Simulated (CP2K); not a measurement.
# CH3Al (SMILES C[Al]): PM6

What is the vertical singlet–triplet gap of CH3Al at PM6? 

The calculation is run with CP2K 2026.2.

6 further runs of the same task are left out: 6 set aside as unsound or not needed.

## Step 1: The molecule

CH3Al has 5 atoms, charge 0, and is taken as a singlet. SMILES: `C[Al]`. The shape is that of a PBE0-D4/def2-TZVP optimisation.

Bond lengths: C1–Al2 1.988 Å, C1–H3 1.098 Å, C1–H4 1.098 Å, C1–H5 1.098 Å. Angles: Al2–C1–H3 111.8°, Al2–C1–H4 111.8°, Al2–C1–H5 111.8°, H3–C1–H4 107.1°, H3–C1–H5 107.1°, H4–C1–H5 107.1°.

## Step 2: A single-point energy at PM6

File job.inp:

```
&GLOBAL
   PROJECT_NAME job
   RUN_TYPE ENERGY
   PRINT_LEVEL MEDIUM
&END GLOBAL

&FORCE_EVAL
   METHOD Quickstep
   &DFT
      CHARGE 0
      MULTIPLICITY 1
      # Quickstep
      &QS
         METHOD PM6
         EPS_DEFAULT 1.0E-10
         &SE
            &COULOMB
               CUTOFF [angstrom] 50
               RC_RANGE [angstrom] 0
            &END COULOMB
            &EXCHANGE
               CUTOFF [angstrom] 50
               RC_RANGE [angstrom] 0
            &END EXCHANGE
         &END SE
      &END QS
      # no periodic images
      &POISSON
         PERIODIC NONE
         POISSON_SOLVER ANALYTIC
      &END POISSON
      # self-consistent field
      &SCF
         SCF_GUESS ATOMIC
         EPS_SCF 1.0E-06
         MAX_SCF 80
         ADDED_MOS 2
         &DIAGONALIZATION
            ALGORITHM STANDARD
         &END DIAGONALIZATION
         &MIXING
            METHOD DIRECT_P_MIXING
            ALPHA 0.4
         &END MIXING
      &END SCF
      # extra output
      &PRINT
         &MOMENTS
            PERIODIC F
            REFERENCE COM
            MAX_MOMENT 1
         &END MOMENTS
         &MO ON
            ENERGIES T
            OCCUPATION_NUMBERS T
            NDIGITS 6
            &EACH
               QS_SCF 0
            &END EACH
            ADD_LAST NUMERIC
         &END MO
         &HIRSHFELD OFF
         &END HIRSHFELD
      &END PRINT
   &END DFT
   &SUBSYS
      &CELL
         ABC [angstrom] 10.6 9.8 9.8
         PERIODIC NONE
      &END CELL
      &COORD
         UNIT bohr
         C     -0.2479699    -0.1086781     0.1020452
         Al     2.9719534     1.3024748    -1.2230874
         H     -0.4360354    -2.1305906    -0.3245983
         H     -0.3875828     0.0942784     2.1623569
         H     -1.9003653     0.8425155    -0.7167164
      &END COORD
      &TOPOLOGY
         &CENTER_COORDINATES
         &END CENTER_COORDINATES
      &END TOPOLOGY
   &END SUBSYS
&END FORCE_EVAL
```

On the command line:

```
OMP_NUM_THREADS=1 cp2k.psmp -i job.inp > job.out 2>&1
```

Log:

```text
CP2K| version string:                                       CP2K version 2026.2
[...]
 GLOBAL| Method name                                                        CP2K
[...]
 GLOBAL| Run type                                                         ENERGY
[...]
                             - Atoms:                                          5
[...]
                             - Spherical basis functions:                     16
[...]
 Number of electrons:                                                         10
[...]
     1 P_Mix/Diag. 0.40E+00    0.0     1.12207133        -5.0380687033 -5.04E+00
[...]
    16 DIIS/Diag.  0.23E-06    0.0     0.00000025        -7.8392884431 -3.30E-12
  *** SCF run converged in    16 steps ***
  Core-core repulsion energy [eV]:                            266.44006592924489
  Core Hamiltonian energy [eV]:                              -340.51956307278175
  Two-electron integral energy [eV]:                         -278.47677968952314
  Electronic energy [eV]:                                    -479.75795291754326
  Total energy [eV]:                                         -213.31788698829845
  Atomic reference energy [eV]:                               214.64005169943889
  Heat of formation [kcal/mol]:                                30.48984497860790
[...]
 SE_DIPOLE| Moment [Debye]          0.02959487       0.01296103      -0.01219176
 SE_DIPOLE| Derivative [a.u.]       0.00000000       0.00000000       0.00000000
 ENERGY| Total FORCE_EVAL ( QS ) energy [hartree]             -7.839288443130824
[...]
```

Run time: 1.2 s. Hardware: 1 thread of Intel Xeon at 2.70GHz, shared host; peak memory 0.19 GiB.

## Step 3: The triplet

File mol.inp:

```
&FORCE_EVAL
    METHOD QUICKSTEP
    &DFT
        MULTIPLICITY 3
        UKS T
        ! Quickstep
        &QS
            METHOD PM6
            EPS_DEFAULT 1.0E-10
            &SE
                &COULOMB
                    CUTOFF [angstrom] 50
                    RC_RANGE [angstrom] 0
                &END COULOMB
                &EXCHANGE
                    CUTOFF [angstrom] 50
                    RC_RANGE [angstrom] 0
                &END EXCHANGE
            &END SE
        &END QS
        &POISSON
            PERIODIC NONE
            POISSON_SOLVER ANALYTIC
        &END POISSON
        ! self-consistent field
        &SCF
            SCF_GUESS ATOMIC
            EPS_SCF 1.0E-06
            MAX_SCF 80
            ADDED_MOS 2
            &DIAGONALIZATION
                ALGORITHM STANDARD
            &END DIAGONALIZATION
            &MIXING
                METHOD DIRECT_P_MIXING
                ALPHA 0.4
            &END MIXING
        &END SCF
        ! extra output
        &PRINT
            &MOMENTS
                PERIODIC F
                REFERENCE COM
                MAX_MOMENT 1
            &END MOMENTS
            &MO ON
                ENERGIES T
                OCCUPATION_NUMBERS T
                NDIGITS 6
                &EACH
                    QS_SCF 0
                &END EACH
                ADD_LAST NUMERIC
            &END MO
            &HIRSHFELD OFF
            &END HIRSHFELD
        &END PRINT
    &END DFT
    &SUBSYS
        &CELL
            ABC 10.6 9.8 9.8
            PERIODIC NONE
        &END CELL
        &COORD
            UNIT bohr
            C     -0.2479699    -0.1086781     0.1020452
            Al     2.9719534     1.3024748    -1.2230874
            H     -0.4360354    -2.1305906    -0.3245983
            H     -0.3875828     0.0942784     2.1623569
            H     -1.9003653     0.8425155    -0.7167164
        &END COORD
        &TOPOLOGY
            &CENTER_COORDINATES
            &END CENTER_COORDINATES
        &END TOPOLOGY
    &END SUBSYS
&END FORCE_EVAL

&GLOBAL
    PROJECT mol
    RUN_TYPE ENERGY
    PRINT_LEVEL MEDIUM
&END GLOBAL
```

On the command line:

```
OMP_NUM_THREADS=1 cp2k.psmp mol.inp > mol.out
```

Log:

```text
CP2K| version string:                                       CP2K version 2026.2
[...]
 GLOBAL| Method name                                                        CP2K
[...]
 GLOBAL| Run type                                                         ENERGY
[...]
                             - Atoms:                                          5
[...]
                             - Spherical basis functions:                     16
[...]
 Number of electrons:                                                          6
[...]
     1 P_Mix/Diag. 0.40E+00    0.0     0.56103567        -5.0380687033 -5.04E+00
[...]
    16 DIIS/Diag.  0.29E-06    0.0     0.00000065        -7.7436712352 -4.21E-11
  *** SCF run converged in    16 steps ***
  Core-core repulsion energy [eV]:                            266.44006592924489
  Core Hamiltonian energy [eV]:                              -333.99904535077462
  Two-electron integral energy [eV]:                         -286.31406203754847
  Electronic energy [eV]:                                    -477.15607636954888
  Total energy [eV]:                                         -210.71601044030402
  Atomic reference energy [eV]:                               214.64005169943889
  Heat of formation [kcal/mol]:                                90.49054832017434
[...]
 SE_DIPOLE| Moment [Debye]          0.04385798      -0.00152400      -0.02883167
 SE_DIPOLE| Derivative [a.u.]       0.00000000       0.00000000       0.00000000
 ENERGY| Total FORCE_EVAL ( QS ) energy [hartree]             -7.743671235211149
[...]
```

Run time: 1.4 s. Hardware: 1 thread of Intel Xeon at 2.70GHz, shared host; peak memory 0.19 GiB.

## Step 4: Summary of results

At PM6:

| quantity | value |
| --- | --- |
| singlet: total energy | -7.83929 Eh |
| singlet: dipole moment | 0.03 D |
| singlet: HOMO energy | -8.47 eV |
| singlet: LUMO energy | 1.30 eV |
| singlet: HOMO–LUMO gap | 9.77 eV |
| singlet: heat of formation | 30.5 kcal/mol |
| triplet: total energy | -7.74367 Eh |
| triplet: dipole moment | 0.05 D |
| triplet: HOMO energy (highest over α and β) | -6.03 eV |
| triplet: LUMO energy (lowest over α and β) | -1.16 eV |
| triplet: heat of formation | 90.5 kcal/mol |
| vertical energy of the triplet above the singlet | 2.602 eV |

What this shows: At this shape the triplet lies 2.60 eV (60 kcal/mol) above the singlet.
